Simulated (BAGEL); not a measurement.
# C3H8S (2-propanethiol): RI-MP2/cc-pVDZ (density fitting with cc-pvtz-jkfit, cc-pvdz-ri for correlation)

Aim: the energy change on altering one bond length of C3H8S (2-propanethiol) at RI-MP2/cc-pVDZ (density fitting with cc-pvtz-jkfit, cc-pvdz-ri for correlation), from 2 runs. 

The results are computed with BAGEL 1.2.2.

3 further runs of the same task are left out: 2 that didn't finish, 1 set aside as unsound or not needed.

**1. The structure to begin with**

C3H8S: 12 atoms, total charge 0, spin state singlet. As SMILES, `CC(C)S`. Geometry: relaxed at PBE0-D4/def2-TZVP. This is one conformer, not always the lowest.

Bond lengths: C1–C2 1.518 Å, C2–C3 1.518 Å, C2–S4 1.822 Å, C1–H5 1.090 Å, C1–H6 1.094 Å, C1–H7 1.094 Å, C2–H8 1.095 Å, C3–H9 1.095 Å, C3–H10 1.094 Å, C3–H11 1.090 Å, S4–H12 1.344 Å. Some angles: C1–C2–C3 112.3°, C1–C2–S4 111.9°, C3–C2–S4 111.9°, C1–C2–H8 109.0°, C3–C2–H8 109.0°, S4–C2–H8 102.2°, C2–C1–H5 111.4°, C2–C1–H6 110.6°, C2–C1–H7 110.4°, C2–C3–H9 110.4°.

**2. Energy and gradient at RI-MP2/cc-pVDZ (density fitting with cc-pvtz-jkfit, cc-pvdz-ri for correlation)**

Contents of input.json:

```json
{ "bagel" : [

{
  "title" : "molecule",
  "basis" : "cc-pvdz.json",
  "df_basis" : "cc-pvtz-jkfit",
  "angstrom" : false,
  "geometry" : [
    { "atom" : "C", "xyz" : [ -1.35720130,  1.70698961, -1.21981821 ] },
    { "atom" : "C", "xyz" : [  0.43312523, -0.49435235, -0.80143285 ] },
    { "atom" : "C", "xyz" : [  1.88859229, -0.26286090,  1.65880159 ] },
    { "atom" : "S", "xyz" : [ -1.17862218, -3.52622895, -1.05881355 ] },
    { "atom" : "H", "xyz" : [ -2.35497670,  1.53200097, -3.01411317 ] },
    { "atom" : "H", "xyz" : [ -2.76674802,  1.79316112,  0.28931707 ] },
    { "atom" : "H", "xyz" : [ -0.31728502,  3.49467052, -1.21377109 ] },
    { "atom" : "H", "xyz" : [  1.77615358, -0.57920106, -2.37406293 ] },
    { "atom" : "H", "xyz" : [  2.96535823,  1.50271021,  1.69754098 ] },
    { "atom" : "H", "xyz" : [  0.59375195, -0.24623131,  3.26960414 ] },
    { "atom" : "H", "xyz" : [  3.19552688, -1.83624688,  1.90824544 ] },
    { "atom" : "H", "xyz" : [ -2.73197706, -3.18891284,  0.92256429 ] }
  ]
},
{
  "title" : "force",
  "method" : [
    { "title" : "mp2", "ncore" : 8, "aux_basis" : "cc-pvdz-ri" }
  ]
}

]}
```

The basis set cc-pVDZ is read from a file made from the Basis Set Exchange's data (not shown).

Started as:

```sh
$ BAGEL_NUM_THREADS=1 BAGEL input.json > input.out
```

The log of the run:

```text
* using 1 threads per process

  ===============================================================
  ===============================================================

  *** Geometry ***

  { "atom" : "C", "xyz" : [     -1.357201,      1.706990,     -1.219818 ] },
  { "atom" : "C", "xyz" : [      0.433125,     -0.494352,     -0.801433 ] },
  { "atom" : "C", "xyz" : [      1.888592,     -0.262861,      1.658802 ] },
[... 8 lines of this table left out ...]
  { "atom" : "H", "xyz" : [     -2.731977,     -3.188913,      0.922564 ] },

  Number of auxiliary basis functions:      598

  Since a DF basis is specified, we compute 2- and 3-index integrals:
    o Being stored without compression. Storage requirement is 0.048 GB

  Number of basis functions:      100
  Number of electrons      :       42

    * METHOD: MOLECULE                             0.57

[... 15 lines left out ...]
    * SCF iteration converged.
[... 1 line left out ...]
    * Permanent dipole moment:
[... 13 lines left out ...]
      MP2 correlation energy:   -0.5755649718
[... 1 line left out ...]
    * Permanent dipole moment: MP2 unrelaxed
[... 10 lines left out ...]
    * Permanent dipole moment: MP2 relaxed
[... 16 lines left out ...]
    o Atom   3
        x          0.0015704242
        y          0.0080549256
        z          0.0037416552
    o Atom   4
        x          0.0034840073
        y          0.0007294171
        z          0.0064541031
    o Atom   5
        x          0.0049125755
        y         -0.0000148181
        z         -0.0055170071
    o Atom   6
        x         -0.0035632061
        y         -0.0060641144
        z         -0.0000465575
    o Atom   7
        x         -0.0049948438
        y         -0.0002771243
        z          0.0054318429
    o Atom   8
        x         -0.0035912837
        y         -0.0059581055
        z         -0.0001046410
    o Atom   9
        x          0.0048973174
        y          0.0000061376
        z         -0.0055486071
    o Atom  10
        x         -0.0046397939
        y          0.0056574924
        z         -0.0007649285
    o Atom  11
        x          0.0016270959
        y         -0.0013982985
        z         -0.0027918141

    * METHOD: FORCE                                9.22

  ===============================================================
```

It took 10 s on 1 thread of Intel Xeon Platinum 8259CL at 2.50GHz (Skylake/Cascade Lake), shared host; peak memory 0.33 GiB.

**3. The distorted shape**

Contents of input.json:

```json
{ "bagel" : [

{
  "title" : "molecule",
  "basis" : "cc-pvdz.json",
  "df_basis" : "cc-pvtz-jkfit",
  "geometry" : [
    { "atom" : "C", "xyz" : [    -1.49147579,     1.71547259,    -1.06258733 ] },
    { "atom" : "C", "xyz" : [     0.29885074,    -0.48586937,    -0.64420197 ] },
    { "atom" : "C", "xyz" : [     1.75431780,    -0.25437792,     1.81603247 ] },
    { "atom" : "S", "xyz" : [    -1.31289667,    -3.51774597,    -0.90158266 ] },
    { "atom" : "H", "xyz" : [    -2.48925119,     1.54048395,    -2.85688229 ] },
    { "atom" : "H", "xyz" : [    -2.90102251,     1.80164410,     0.44654795 ] },
    { "atom" : "H", "xyz" : [    -0.45155951,     3.50315350,    -1.05654021 ] },
    { "atom" : "H", "xyz" : [     1.77615358,    -0.57920106,    -2.37406293 ] },
    { "atom" : "H", "xyz" : [     2.83108374,     1.51119319,     1.85477186 ] },
    { "atom" : "H", "xyz" : [     0.45947746,    -0.23774833,     3.42683502 ] },
    { "atom" : "H", "xyz" : [     3.06125239,    -1.82776389,     2.06547632 ] },
    { "atom" : "H", "xyz" : [    -2.86625155,    -3.18042985,     1.07979518 ] }
  ]
},

{
  "title" : "force",
  "method" : [
    {
      "title" : "mp2",
      "ncore" : 8,
      "aux_basis" : "cc-pvdz-ri"
    }
  ]
}

]}
```

The basis set cc-pVDZ is read from a file made from the Basis Set Exchange's data (not shown).

Started as:

```sh
$ BAGEL_NUM_THREADS=1 BAGEL input.json > input.out
```

The log of the run:

```text
* using 1 threads per process

  ===============================================================
  ===============================================================

  *** Geometry ***

  { "atom" : "C", "xyz" : [     -1.491476,      1.715473,     -1.062587 ] },
  { "atom" : "C", "xyz" : [      0.298851,     -0.485869,     -0.644202 ] },
  { "atom" : "C", "xyz" : [      1.754318,     -0.254378,      1.816032 ] },
[... 8 lines of this table left out ...]
  { "atom" : "H", "xyz" : [     -2.866252,     -3.180430,      1.079795 ] },

  Number of auxiliary basis functions:      598

  Since a DF basis is specified, we compute 2- and 3-index integrals:
    o Being stored without compression. Storage requirement is 0.048 GB

  Number of basis functions:      100
  Number of electrons      :       42

    * METHOD: MOLECULE                             0.58

[... 15 lines left out ...]
    * SCF iteration converged.
[... 1 line left out ...]
    * Permanent dipole moment:
[... 13 lines left out ...]
      MP2 correlation energy:   -0.5773412672
[... 1 line left out ...]
    * Permanent dipole moment: MP2 unrelaxed
[... 10 lines left out ...]
    * Permanent dipole moment: MP2 relaxed
[... 16 lines left out ...]
    o Atom   3
        x          0.0005352411
        y          0.0079937803
        z          0.0048668788
    o Atom   4
        x          0.0035083570
        y          0.0006825500
        z          0.0063465741
    o Atom   5
        x          0.0048020870
        y          0.0004516511
        z         -0.0058520984
    o Atom   6
        x         -0.0034599760
        y         -0.0060184351
        z         -0.0000653401
    o Atom   7
        x          0.0307654127
        y         -0.0024703851
        z         -0.0363960113
    o Atom   8
        x         -0.0035426434
        y         -0.0058792712
        z         -0.0001718573
    o Atom   9
        x          0.0054280794
        y          0.0000835698
        z         -0.0053150337
    o Atom  10
        x         -0.0045758791
        y          0.0055866458
        z         -0.0008374652
    o Atom  11
        x          0.0016744587
        y         -0.0017169957
        z         -0.0030632460

    * METHOD: FORCE                                9.32

  ===============================================================
```

It took 11 s on 1 thread of Intel Xeon Platinum 8259CL at 2.50GHz (Skylake/Cascade Lake), shared host; peak memory 0.32 GiB.

**4. Outcome**

At RI-MP2/cc-pVDZ (density fitting with cc-pvtz-jkfit, cc-pvdz-ri for correlation), 8 core orbitals frozen:

| quantity | value |
| --- | --- |
| first shape: total energy | -516.37795 Eh |
| first shape: dipole moment (of the density that the program reports) | 1.57 D |
| first shape: correlation energy (8 core orbitals frozen) | -575.6 mEh |
| first shape: largest force on an atom | 0.464 eV/Å |
| distorted shape: total energy | -516.37315 Eh |
| distorted shape: dipole moment (of the density that the program reports) | 1.59 D |
| distorted shape: correlation energy (8 core orbitals frozen) | -577.3 mEh |
| distorted shape: largest force on an atom | 2.486 eV/Å |
| energy change with the C2–H8 bond stretched from 1.095 to 1.205 Å | 0.130 eV |

What this shows: With the C2–H8 bond stretched from 1.095 to 1.205 Å the energy rises by 0.13 eV (3.0 kcal/mol). The first shape isn't relaxed at this level, so the change isn't measured from a minimum. The largest force (first shape) is 0.46 eV/Å: the shape isn't a stationary point for this species at this level.
